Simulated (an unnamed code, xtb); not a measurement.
**Relative energy of two isomers of C2H5O3**

We compare X, `[CH2]C(O)(O)O`, a doublet, with Y, `O[CH]C(O)O`, a doublet. Both are isolated molecules in the gas phase, relaxed with PBE0-D3(BJ)/def2-SVP; the shapes shown needn't be the lowest conformers.

X (Å):

```xyz
10

C    -0.4447   -1.2969    0.1700
C    -0.0610   -0.0426    0.8840
O    -0.1732   -0.1687    2.2695
O    -0.9158    1.0186    0.5467
O     1.2552    0.2314    0.5912
H    -1.5015   -1.5673    0.1239
H     0.3216   -2.0354   -0.0687
H    -1.0908    0.0229    2.4964
H    -0.9161    1.0950   -0.4146
H     1.5184    0.9413    1.1922
```

Y (Å):

```yaml
atoms:
  - { symbol: C, position_ang: [-0.4311, -1.2634, 1.1484] }
  - { symbol: C, position_ang: [-0.1381, 0.1964, 1.2434] }
  - { symbol: O, position_ang: [-0.1566, -1.8610, -0.0297] }
  - { symbol: O, position_ang: [-1.1956, 1.0234, 0.8318] }
  - { symbol: O, position_ang: [0.9942, 0.3989, 0.4333] }
  - { symbol: H, position_ang: [0.5415, -1.3161, -0.4331] }
  - { symbol: H, position_ang: [-1.2474, -1.7108, 1.7190] }
  - { symbol: H, position_ang: [0.0565, 0.4965, 2.2889] }
  - { symbol: H, position_ang: [-1.5606, 0.6436, 0.0219] }
  - { symbol: H, position_ang: [1.0804, 1.3490, 0.2949] }
```

Runs give these differences E(Y) − E(X): GFN2-xTB −1.2 kcal/mol; HF/STO-3G +1.4 kcal/mol (at GFN2-xTB geometries); r2SCAN-D4/def2-SVP +4.3 kcal/mol (at GFN2-xTB geometries).

Task: Which of the two would you expect CCSD(T)/def2-SVP + ΔMP2/def2-TZVPP electronic energies to favour?

Result: Structure X; the calculation gives E(Y) − E(X) = +4.5 kcal/mol.

The same difference at several levels:

```csv
level,geometry,E(Y) − E(X) (kcal/mol),departure from the last row (kcal/mol),"job, with rough time for the two"
GFN2-xTB,GFN2-xTB,−1.2,−5.7,optimisation
HF/STO-3G,GFN2-xTB,+1.4,−3.1,"single point, 0.3 s"
r2SCAN-D4/def2-SVP,GFN2-xTB,+4.3,−0.3,"single point, 4.6 s"
PBE0-D3(BJ)/def2-SVP,PBE0-D3(BJ)/def2-SVP,+3.3,−1.2,"optimisation, 77 s"
HF/def2-SVP,PBE0-D3(BJ)/def2-SVP,+9.3,+4.7,part of the CCSD(T) run
MP2/def2-SVP,PBE0-D3(BJ)/def2-SVP,+5.8,+1.2,part of the CCSD(T) run
CCSD(T)/def2-SVP,PBE0-D3(BJ)/def2-SVP,+5.2,+0.6,single point
CCSD(T)/def2-SVP + ΔMP2/def2-TZVPP,PBE0-D3(BJ)/def2-SVP,+4.5,,"single point, 60 s"
```

As drawn, both hold the same kinds of bond in the same numbers.

GFN2-xTB puts the two in the other order. The largest departure from CCSD(T)/def2-SVP + ΔMP2/def2-TZVPP is that of GFN2-xTB, 5.7 kcal/mol. The last row adds to CCSD(T) the change of the MP2 difference between the two basis sets, here −0.6 kcal/mol.

With harmonic frequencies from PBE0-D3(BJ)/def2-SVP (ideal gas, rigid rotor, one conformer each, 298.15 K, 1 atm): on the last row, ΔE + ΔZPE = +6.4, ΔH = +6.1, ΔG = +6.3 kcal/mol.

Open shells are spin-unrestricted. The correlated steps freeze 5 core orbitals. Codes used: unnamed code, xtb 6.7.1; the last row on 2 threads of Arm Neoverse V2 on a shared host.
